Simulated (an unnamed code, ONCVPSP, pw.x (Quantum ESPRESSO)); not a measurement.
## protactinium (Pa): one change to the ONCV potential, in the atom and in the fcc crystal

Pa (Z = 91), optimised norm-conserving Vanderbilt (ONCV), made with ONCVPSP 4.0.1.1 (patched build) (PBEsol, scalar-relativistic). Core [Xe] 4f14 5d10, reference 5f2 6s2 6p6 6d1 7s2. Waves: 6s+7s: rc 2.65 bohr, ncon 4, nbas 8, qcut 4.7 1/bohr, 2 projectors; 6p: rc 2.50 bohr, ncon 3, nbas 8, qcut 5 1/bohr, 2 projectors, debl 0.4 Ha; 6d: rc 3.45 bohr, ncon 3, nbas 8, qcut 5.4 1/bohr, 3 projectors, debl 3.1 Ha; 5f: rc 2.00 bohr, ncon 5, nbas 10, qcut 8.1 1/bohr, 2 projectors, debl 0.5 Ha. Local part: polynomial inside 2.00 bohr (lpopt 5, dvloc0 -1 Ha). Core correction: Teter function, fcfact 3.5, rcfact 1.45.

In the p channel the program set the typed energies aside and used -0.824, 0.250 Ha.

Change: all radii but the core radius scaled by about 1.20 (s 3.18, p 3.00, d 4.14, f 2.40 bohr); local potential polynomial inside 2.40 bohr (lpopt 5, dvloc0 -1 Ha).

Cutoffs, loose and tight: the cutoffs (Ha) at which the residual kinetic energy of the hardest occupied pseudo-wave falls to 1 and 0.1 mHa per electron. They do not see the model core or the augmentation charge, which bear on the density cutoff. Test errors are all-electron minus pseudo excitation energies from the reference, over the configurations 5f2 6s2 6p6 6d1 7s1; 5f2 6s2 6p6 6d1 7s0; 5f2 6s2 6p6 6d0 7s0; 5f1 6s2 6p6 6d2 7s1; variants that change the core or the reference have their own tests.

Crystal test: fcc Pa in pw.x 7.5, no spin, 12³ k-points, Fermi–Dirac smearing 0.01 Ry, cutoffs set for each file from its atomic test. The reference is all-electron LAPW (unnamed code) with the same functional, mesh and smearing; V0 and B0 come from Birch–Murnaghan fits to the pressures at five volumes. Errors are pseudo minus all-electron; Δ is the rms difference of the E(V) curves that follow from these fits, minima aligned, over ±6 % about the mean V0. Mesh and smearing are coarse, so the numbers serve the comparison and aren't converged zero-temperature values; the lattice is a test structure that the element need not adopt.

All-electron: a0 = 4.582 Å (V0 = 24.06 Å³/atom), B0 = 105.5 GPa.

Problem. Does the change bring the crystal closer to the all-electron result?

Solution. The mean pressure error goes from +0.39 to +6.57 GPa, so the change moves the solid further from the all-electron pressures. At 80 % of its cutoff the pressure of the base moves by -0.96 GPa.

```csv
quantity,base,changed
outcome (atom),"generated, projector energies reset by the program","generated, projector energies reset by the program"
"cutoff, loose (atom)",28 Ha,25 Ha
"cutoff, tight (atom)",32 Ha,28 Ha
bound ghosts (atom),none,none
largest test error (meV) (atom),+57 over the solved tests; 1 of 4 tests not solved or not reliable,+107 over the solved tests; 1 of 4 tests not solved or not reliable
cutoffs in pw.x (Ry),75/300,65/260
a0 (Å),4.589,4.684
a0 error (%),+0.14,+2.22
B0 error (%),-0.9,-3.0
Δ (meV/atom),2.3,37.3
mean pressure error (GPa),+0.39,+6.57
```

Base: The largest radius (3.45 bohr) exceeds half the bond length (3.11 bohr), so the spheres overlap, which is one possible source of error among others. Atomic configuration tests: 1 of 4 tests not solved or not reliable. Changed file: The largest radius (4.14 bohr) exceeds half the bond length (3.11 bohr), so the spheres overlap, which is one possible source of error among others. This is a poor potential for the solid. Atomic configuration tests: 1 of 4 tests not solved or not reliable.

Timing: of two of the runs behind this (ONCVPSP), the shorter took 5.4 s of wall time and the longer 6 s, on one thread of Intel Xeon 6975P-C. Launch command: `oncvpsp.x < Pa.dat > Pa.out`. The machines were shared, so the times are rough.
